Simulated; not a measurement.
## Relaxing Y₃Pt

These are results of DFT PBE, scalar-relativistic, plane waves, PAW, not measurements. Cutoff 420 eV, Γ-centred k mesh, Gaussian smearing, no spin polarisation in the final step.

Y₃Pt was placed on the anti-AlF3 structure type (R-3c, No. 167), with Pt in place of Al, Y in place of F, at a guessed volume.

```
Y Pt
1.0
     3.42800    1.97915    5.76892
    -3.42800    1.97915    5.76892
     0.00000   -3.95831    5.76892
Y Pt
6 2
Direct
  0.17750 0.32250 0.75000
  0.75000 0.17750 0.32250
  0.32250 0.75000 0.17750
  0.82250 0.67750 0.25000
  0.25000 0.82250 0.67750
  0.67750 0.25000 0.82250
  0.50000 0.50000 0.50000
  0.00000 0.00000 0.00000
```

Cell and atoms relax at zero pressure; the relaxation can't lower the symmetry of the start. After a coarse first stage the cell is made exact in the group found at 0.06 Å.

The zero of energy is the elements' standard structures at the same level; no fitted shifts are applied.

(1) Describe the relaxed structure.

(2) What are its volume, energy, density and gap?

Answers

(1) It keeps R-3c (No. 167), but not the shape of the type it started on. Conventional cell: a = 6.699 Å, c = 19.376 Å. Around Y lie 2 Pt at 2.78 Å; around Pt lie 6 Y at 2.78 Å.

Space group R-3c:H (No. 167). a = 6.699 Å, b = 6.699 Å, c = 19.376 Å, α = 90.00°, β = 90.00°, γ = 120.00°
```csv
atom,site,symmetry,x,y,z
Y,18e,.2,0.3244,0.0000,0.2500
Pt,6b,-3.,0.6667,0.3333,0.3333
```

(2) The volume per atom is 31.38 Å³ and the density is 6.11 g/cm³. The energy over the elements is -0.55 eV/atom. The gap on the 6×6×6 mesh is 0 eV (a metal).

The final run used a 6×6×6 mesh on its 8-atom cell and 0.10 eV smearing. For metals, differences of a few meV/atom aren't resolved. Spin–orbit coupling is left out. A structure relaxed within its symmetry needn't be a true minimum. The steps took of the order of 6 core-minutes in all.